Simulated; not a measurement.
We consider rock-salt GdN, described by PBE0 (plane waves, PAW).

The input as run:

Input:
```yaml
crystal:
  lattice:
    - [0.0, 2.4893113466, 2.4893113466]
    - [2.4893113466, 0.0, 2.4893113466]
    - [2.4893113466, 2.4893113466, 0.0]
  atoms:
    - { symbol: Gd, position: [0.0, 0.0, 0.0], spin: 7.0 }
    - { symbol: N, position: [0.5, 0.5, 0.5], spin: 0.0 }
basis:
  ecutwfc: 460
  ecutrho_ratio: 4
  xc_grid: 2
kpoints:
  mp_grid: { grid: [10, 10, 10] }
hamiltonian:
  xc: pbe0
  dispersion: none
  pseudopotentials: { kind: paw }
scf:
  occupations: { method: fermi_dirac, width: 0.01 }
  convergence: { dr2_threshold: 0.0000000002 }
output:
  forces: true
  stress: true
  eigenvalues: true
magnetization:
  spin_polarized: true
```

The run printed, among other lines:

```
WARN output.stress: scf.exx.energy_threshold = 1e-6 eV is looser than the 2e-8 eV advised for a stress under a hybrid functional (1e-8 eV for each atom of the …
Crystal: 2 atoms, lattice volume = 30.851 Å³
Basis set: ecut = 460 eV, 701 PW (Γ), exchange–correlation on 50×50×50 points (8 copies of the dense FFT grid, shifted against one another)
Bands: 19, of which v1, the nominal top of the filled ones, is band 12 counted from 1 (11 counted from 0)
Symmetry: 48 space group operations
Space group: Fm-3m (ITA 225), of the structure as read, at distance tolerance 3.1e-5 Å
k-points: 47 of 1000
Initial density: superposition of atomic densities (chi_scale 0.1, normalization cell, long waves kept (reshape's long-wave potential 0.00 eV rms))
Functional: x = pbe(κ = 0.804, μ = 0.2195149727645171), c = pbe(β = 0.06672455060314922), warm-up for x = 0.75 pbe(κ = 0.804, μ = 0.2195149727645171) + 0.25 exact, c = pbe(β = 0.06672455060314922)
spin=Collinear: Kerker preconditioning applied to the charge; magnetization (m = ρ↑ − ρ↓) channel mixes plain (no charge-response kernel on spin).
SCF 1 converged in 17 iterations: F = -9719.355224 eV  dr2 = 1.40e-10
Crystal: 2 atoms, lattice volume = 30.851 Å³
Initial density: handed on by an earlier stage of this run
Functional: x = 0.75 pbe(κ = 0.804, μ = 0.2195149727645171) + 0.25 exact, c = pbe(β = 0.06672455060314922)
SCF 2 converged in 11 iterations: F = -9720.361861 eV  dr2 = 1.60e-10
Crystal: 2 atoms, lattice volume = 30.851 Å³
spin=Collinear: Kerker preconditioning applied to the charge; magnetization (m = ρ↑ − ρ↓) channel mixes plain (no charge-response kernel on spin).
SCF 3 converged in 9 iterations: F = -9720.402912 eV  dr2 = 8.51e-11
Crystal: 2 atoms, lattice volume = 30.851 Å³
SCF 4 converged in 7 iterations: F = -9720.404190 eV  dr2 = 3.52e-11
Crystal: 2 atoms, lattice volume = 30.851 Å³
Crystal: 2 atoms, lattice volume = 30.851 Å³
SCF 6 converged in 12 iterations: F = -9720.404953 eV  dr2 = 4.94e-12
WARN: exact exchange: the loop's filled levels moved by up to 41.23 meV over the last exchange cycle, and those of this SCF, which the run reports only where …
Magnetization: 7.0000 μB (15.0000 up, 8.0000 down)
Free energy (F): -9720.404952 eV
Internal energy: -9720.404952 eV  (E = F + TS)
E sigma→0 (E₀):  -9720.404952 eV
Fermi energy:    14.221346 eV
--- Forces (eV/Å), atoms counted from 1 ---
  atom   1  Gd    -0.00000000     0.00000000     0.00000000
  atom   2  N      0.00000000    -0.00000000    -0.00000000
--- Stress (GPa, compression-positive) ---
        0.003701      -0.000000       0.000000
        0.000000       0.003701       0.000000
       -0.000000      -0.000000       0.003701
  P = ⅓ Tr σ = 0.0037 GPa (0.037 kbar)
```

The PAW data were made under PBE.

Note: the 4f shell of Gd is half-filled, with seven spin-up electrons, and the order is ferromagnetic. The stability of this solution was not checked.

Computing time: very roughly 9 core-minutes.
